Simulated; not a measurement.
An input meant for the cluster Si₂B (charge 0, quartet).

```yaml
crystal:
  periodic: [false, false, false]
  atoms:
    - {symbol: B, position_ang: [0.461073, 0.712439, -0.396106]}
    - {symbol: Si, position_ang: [0.142452, -1.032141, -0.373308]}
    - {symbol: Si, position_ang: [0.142452, -1.082141, -0.673308]}
basis:
  gaussian: {orbitals: STO-3G}
magnetization: {spin_polarized: true, initial_magnetization: 3}
hamiltonian: {xc: {name: B2GP-PLYP}}
scf: {lower_state_search: off}
output: {forces: true}
```

```sh
$ dft run in.yaml --threads 4 --pin off --events-out ev --progress --plain --max-ram 3916MiB
```

It prints (some lines left out):

```
Functional definition: B2GP-PLYP
265 factors; integrals over basis functions are off by at most 7.4e-5 eV
mean field evaluation 1: about -14106.3165 eV, gradient 6.4e1 eV
mean field evaluation 2: about -14107.0608 eV, gradient 6.4e1 eV
mean field evaluation 4: about -14115.6269 eV, gradient 2.1e1 eV
mean field evaluation 8: about -14120.7517 eV, gradient 1.1e0 eV
mean field evaluation 16: about -14120.9126 eV, gradient 3.6e-2 eV
a density is far from that of the atoms, so the factors are made again for it
296 factors; integrals over basis functions are off by at most 3.6e-5 eV
mean field evaluation 32: about -14120.9135 eV, gradient 2.0e-6 eV
mean field -14120.91346478 eV, -518.9339983318 hartree, gradient 2.0e-6 eV, S^2 3.785733; 1 other end points of the search recorded, 0 dependent functions left out
11 core orbitals not correlated, not the lowest: weight in the atoms' cores, before any rotation towards them, 0.067 or more for the frozen orbitals, at most 0.027 for the correlated occupied ones
reference -14120.91353663 eV, -518.9340009722 hartree; 7, 4 occupied and 5, 8 virtual orbitals, 296 factors
second order -0.79237835 eV of doubles, -0.00000000 eV of singles
Total energy: -14121.19879284 eV, -518.9444839444 hartree
Atom 0 at     0.461073     0.712439    -0.396106 Å, force     1.149206     6.618100     1.872154 eV/Å
Atom 1 at     0.142452    -1.032141    -0.373308 Å, force     0.926484  2530.220125 15150.817185 eV/Å
Atom 2 at     0.142452    -1.082141    -0.673308 Å, force    -2.075690 -2536.838224 -15152.689339 eV/Å
Dipole moment:     0.030606     0.163961    -0.023915 e Å
Checks for a lower state left out: starts, cluster_reference, orbital_swaps, neighbouring_geometries, increment
```

Question: What is wrong with this run?

Answer: One atom was put on top of another. The run converged. The result belongs to that input, not to the species as meant.

Timing: the calculation behind this (3 atoms in its input) took 0.95 s on 4 threads of Arm Neoverse V1. The host was shared with other jobs. The program was a development build.
